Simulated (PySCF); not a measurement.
**C2H4F2S (SMILES FCSCF) at 6 levels**

We compute a comparison of 6 runs (HF/STO-3G, B3LYP/6-31G*, PBE0/6-31G*, PBE0/def2-SVP, BP86/cc-pVTZ) of C2H4F2S. The job is set up through a Python script.

The results are computed with PySCF 2.14.0.

## (1) The molecule

C2H4F2S has 9 atoms, charge 0, and is taken as a singlet. As SMILES, `FCSCF`. The coordinates come from a GFN2-xTB relaxation. This is one conformer, not always the lowest.

Bond lengths: F1–C2 1.361 Å, C2–S3 1.817 Å, S3–C4 1.816 Å, C4–F5 1.362 Å, C2–H6 1.093 Å, C2–H7 1.091 Å, C4–H8 1.093 Å, C4–H9 1.091 Å. Some angles: F1–C2–S3 111.3°, C2–S3–C4 98.0°, S3–C4–F5 111.3°, F1–C2–H6 108.1°, F1–C2–H7 108.5°, S3–C2–H6 109.6°, S3–C2–H7 107.5°, S3–C4–H8 109.6°, S3–C4–H9 107.5°, F5–C4–H8 108.1°.

## (2) Energy and gradient at HF/STO-3G (run 1)

run.py reads:

```python
# FCSCF
from pyscf import gto, scf

system = gto.Mole()
system.atom = '''
F    0.209210  -0.331020  -1.924700
C    0.888130   0.371850  -0.977230
S    0.954980  -0.534260   0.595970
C   -0.804910  -0.418360   1.028570
F   -1.154870   0.859680   1.341830
H    0.375340   1.325600  -0.829310
H    1.915080   0.510300  -1.319300
H   -1.413280  -0.738170   0.178440
H   -0.969690  -1.045620   1.905730
'''
system.basis = 'sto-3g'
system.spin = 0
system.max_memory = 1860
system.verbose = 4
system.build()

calc0 = scf.RHF(system)
calc0.conv_tol = 1e-10
calc0.kernel()
if not calc0.converged:
    calc0 = calc0.newton().run(calc0.mo_coeff, calc0.mo_occ)

e_final = calc0.e_tot
print('Final energy', e_final)
grad = calc0.nuc_grad_method().kernel()
calc0.analyze()
```

Run with:

```console
$ OMP_NUM_THREADS=1 python run.py
```

The log of the run:

```text
PySCF version 2.14.0

[... 61 lines left out ...]
converged SCF energy = -666.377457238654
[... 21 lines left out ...]
MO #1   energy= -90.7621304421474  occ= 2
[... 7 lines left out ...]
MO #9   energy= -6.29097473268503  occ= 2
[... 7 lines left out ...]
MO #17  energy= -0.579709529078572 occ= 2
[... 7 lines left out ...]
MO #25  energy= -0.276549043422822 occ= 2
[... 7 lines left out ...]
MO #33  energy= 0.706717972739093  occ= 0
[... 45 lines left out ...]
Dipole moment(X, Y, Z, Debye):  0.13984, -0.07801,  0.07862
```

Wall time 2.2 s (1 thread of Arm Neoverse V1, shared host); peak memory 0.12 GiB.

## (3) Energy and gradient at B3LYP/6-31G(d) (spherical functions) (run 2)

job.py reads:

```python
# FCSCF
from pyscf import gto, dft

molecule = gto.M(
    atom=[
    ('F', (0.209210, -0.331020, -1.924700)),
    ('C', (0.888130, 0.371850, -0.977230)),
    ('S', (0.954980, -0.534260, 0.595970)),
    ('C', (-0.804910, -0.418360, 1.028570)),
    ('F', (-1.154870, 0.859680, 1.341830)),
    ('H', (0.375340, 1.325600, -0.829310)),
    ('H', (1.915080, 0.510300, -1.319300)),
    ('H', (-1.413280, -0.738170, 0.178440)),
    ('H', (-0.969690, -1.045620, 1.905730)),
],
    basis='6-31g*',
    spin=0,
    max_memory=1860,
    verbose=4,
)

mf = dft.RKS(molecule)
mf.xc = 'b3lyp'
mf.grids.level = 5
mf.conv_tol = 1e-10
mf.kernel()
if not mf.converged:
    mf = mf.newton().run(mf.mo_coeff, mf.mo_occ)

etot = mf.e_tot
print('E = %.10f Eh' % etot)
grad = mf.nuc_grad_method().kernel()
dip = mf.dip_moment()
pop, q = mf.mulliken_pop()
```

Run with:

```console
$ OMP_NUM_THREADS=1 python job.py
```

The log of the run:

```text
PySCF version 2.14.0

[... 77 lines left out ...]
converged SCF energy = -676.454419449622
[... 13 lines left out ...]
Dipole moment(X, Y, Z, Debye): -0.03649,  0.02112, -0.03575
[... 92 lines left out ...]
charge of    8H =      0.17174
```

It took 33 s on 1 thread of Arm Neoverse V1, shared host; peak memory 0.8 GiB.

Runs 3 to 4 aren't shown in full; the table further down has their settings and results.

## (4) Energy and forces at PBE0/def2-SVP (run 5)

calc.py reads:

```python
import pyscf.grad
from pyscf import gto, dft

mol = gto.M(
    atom='''
F    0.209210  -0.331020  -1.924700
C    0.888130   0.371850  -0.977230
S    0.954980  -0.534260   0.595970
C   -0.804910  -0.418360   1.028570
F   -1.154870   0.859680   1.341830
H    0.375340   1.325600  -0.829310
H    1.915080   0.510300  -1.319300
H   -1.413280  -0.738170   0.178440
H   -0.969690  -1.045620   1.905730
''',
    spin=0,
    verbose=3,
    max_memory=1860,
    basis='def2-svp',
)

mf = dft.RKS(mol)
mf.xc = 'pbe0'
mf.grids.level = 5
mf.conv_tol = 1e-10
mf.kernel()
if not mf.converged:
    mf = mf.newton().run(mf.mo_coeff, mf.mo_occ)

e_final = mf.e_tot
print(f'total energy: {e_final:.8f} hartree')
grad = mf.Gradients().kernel()
mf.analyze()
```

Run with:

```console
$ OMP_NUM_THREADS=1 python calc.py
```

The log of the run:

```text
converged SCF energy = -675.711254641713
[... 23 lines left out ...]
MO #14  energy= -0.639819416122544 occ= 2
[... 15 lines left out ...]
MO #30  energy= 0.115791044384074  occ= 0
[... 15 lines left out ...]
MO #46  energy= 0.679580417795753  occ= 0
[... 15 lines left out ...]
MO #62  energy= 1.39912822815801   occ= 0
[... 15 lines left out ...]
MO #78  energy= 2.19887901871527   occ= 0
[... 15 lines left out ...]
MO #94  energy= 3.78852619316875   occ= 0
[... 10 lines left out ...]
Dipole moment(X, Y, Z, Debye):  0.09537, -0.05312,  0.04614
```

It took 36 s on 1 thread of Arm Neoverse V1, shared host; peak memory 0.93 GiB.

## (5) Energy and forces at BP86/cc-pVTZ (run 6)

calc.py reads:

```python
# FCSCF
import pyscf.grad
from pyscf import gto, dft

system = gto.M(
    atom='''
F        0.209210      -0.331020      -1.924700
C        0.888130       0.371850      -0.977230
S        0.954980      -0.534260       0.595970
C       -0.804910      -0.418360       1.028570
F       -1.154870       0.859680       1.341830
H        0.375340       1.325600      -0.829310
H        1.915080       0.510300      -1.319300
H       -1.413280      -0.738170       0.178440
H       -0.969690      -1.045620       1.905730
''',
    spin=0,
    verbose=4,
    max_memory=1860,
    basis='cc-pvtz',
    charge=0,
)

ks = dft.RKS(system)
ks.xc = 'bp86'
ks.conv_tol = 1e-10
ks.grids.level = 5
ks.kernel()
if not ks.converged:
    ks = ks.newton().run(ks.mo_coeff, ks.mo_occ)

energy = ks.e_tot
print('E = %.10f Eh' % energy)
grad = ks.Gradients().kernel()
ks.analyze()
```

Run with:

```console
$ OMP_NUM_THREADS=1 python calc.py
```

The log of the run:

```text
PySCF version 2.14.0

[... 127 lines left out ...]
MO #25  energy= -0.229613788033275 occ= 2
[... 36 lines left out ...]
MO #62  energy= 0.819680549705399  occ= 0
[... 36 lines left out ...]
MO #99  energy= 1.97548744049908   occ= 0
[... 36 lines left out ...]
MO #136 energy= 3.31510584487785   occ= 0
[... 36 lines left out ...]
MO #173 energy= 4.94661779197231   occ= 0
[... 36 lines left out ...]
MO #210 energy= 11.5148200903959   occ= 0
[... 222 lines left out ...]
Dipole moment(X, Y, Z, Debye):  0.02043, -0.01112,  0.00028
```

Wall time 3.9 min (1 thread of Arm Neoverse V1, shared host); peak memory 1.7 GiB.

## (6) Overview of the runs

| run | level | integration grid | Cartesian functions | energy (Eh) | dipole moment (D) | HOMO energy (eV) | LUMO energy (eV) | wall time |
| --- | --- | --- | --- | --- | --- | --- | --- | --- |
| 1 | HF/STO-3G | – | no | -666.377457 | 0.18 | -7.53 | 11.64 | 2.2 s |
| 2 | B3LYP/6-31G* (spherical functions) | 5 | no | -676.454419 | 0.06 | -7.00 | 0.61 | 33 s |
| 3 | PBE0/6-31G* (spherical functions) | 5 | no | -676.019157 | 0.08 | -7.29 | 0.83 | 34 s |
| 4 | B3LYP/6-31G* (Cartesian functions) | 5 | yes | -676.460991 | 0.05 | -7.00 | 0.60 | 34 s |
| 5 | PBE0/def2-SVP | 5 | no | -675.711255 | 0.12 | -7.36 | 1.08 | 36 s |
| 6 | BP86/cc-pVTZ | 5 | no | -676.640536 | 0.02 | -6.25 | -0.51 | 3.9 min |

## (7) Outcome

```
                       quantity          value
            run 6: total energy  -676.64054 Eh
           run 6: dipole moment         0.02 D
             run 6: HOMO energy       -6.25 eV
             run 6: LUMO energy       -0.51 eV
           run 6: HOMO–LUMO gap        5.74 eV
run 6: largest force on an atom     1.330 eV/Å
```

In words: The dipole moment (its size) runs from 0.02 D (BP86/cc-pVTZ) to 0.18 D (HF/STO-3G). The two ends differ in method and basis. The HOMO–LUMO gap runs from 5.74 eV (BP86/cc-pVTZ) to 19.16 eV (HF/STO-3G). Totals of different functionals can't be ranked against each other. In run 1 the basis is minimal, so the values are rough. All runs together took 6.2 min, the longest 3.9 min.
